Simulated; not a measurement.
Compounds of B with 3 ligands, in which Cl is traded for OCH3. Quantity: electronic atomisation energy to ground-state atoms, in kcal/mol. Structures are relaxed separately at B3LYP-D3(BJ)/def2-TZVP, one conformer each, not searched for the lowest. Correlated levels leave the core frozen unless marked. Open shells are spin-unrestricted. Spin-orbit coupling is left out. No relativistic terms. CBS marks a two-point X^-3 extrapolation of the correlation energy; Hartree-Fock from the larger set. [CCSD(T)-MP2]/basis is that difference in the basis named. The first level has limits of its own: it lacks core correlation, which all-electron functionals hold.

| n(OCH3) | species (SMILES) | RI-MP2/CBS(cc-pV(T+d)Z,cc-pV(Q+d)Z)+[CCSD(T)-MP2]/cc-pV(D+d)Z | PBE/def2-TZVPD | wB97M-V/def2-TZVPD |
|---|---|---|---|---|
| 0 | ClB(Cl)Cl | 324.9 | 335.8 | 328.6 |
| 1 | COB(Cl)Cl | ? | ? | ? |
| 2 | COB(Cl)OC | 1164.6 | 1183.0 | 1165.7 |
| 3 | COB(OC)OC | 1581.5 | 1603.2 | 1580.7 |

Task: Fit a straight line through the known rows at each level by least squares, predict the withheld row (n(OCH3) = 1), and compare with the run.

Result: 
- The known rows have mean n(OCH3) = 1.66667 and Σ(n(OCH3) - mean)² = 4.6667.
- RI-MP2/CBS(cc-pV(T+d)Z,cc-pV(Q+d)Z)+[CCSD(T)-MP2]/cc-pV(D+d)Z: mean 1023.667, Σ(n(OCH3) - mean)(y - mean) = 1955.367, slope 419.004 kcal/mol a step; the line gives 1023.667 + (419.004)×(1 - 1.66667) = 744.3; the run gives 746.6, +2.3 from the line, whose largest residual on the known rows is 1.3.
- PBE/def2-TZVPD: mean 1040.667, Σ(n(OCH3) - mean)(y - mean) = 1972.267, slope 422.626 kcal/mol a step; the line gives 1040.667 + (422.626)×(1 - 1.66667) = 758.9; the run gives 761.2, +2.3 from the line, whose largest residual on the known rows is 1.5.
- wB97M-V/def2-TZVPD: mean 1025.000, Σ(n(OCH3) - mean)(y - mean) = 1948.500, slope 417.533 kcal/mol a step; the line gives 1025.000 + (417.533)×(1 - 1.66667) = 746.6; the run gives 749.1, +2.5 from the line, whose largest residual on the known rows is 1.5.
- PBE minus the first level along the series: +10.9, +14.6, +18.4, +21.7 kcal/mol.
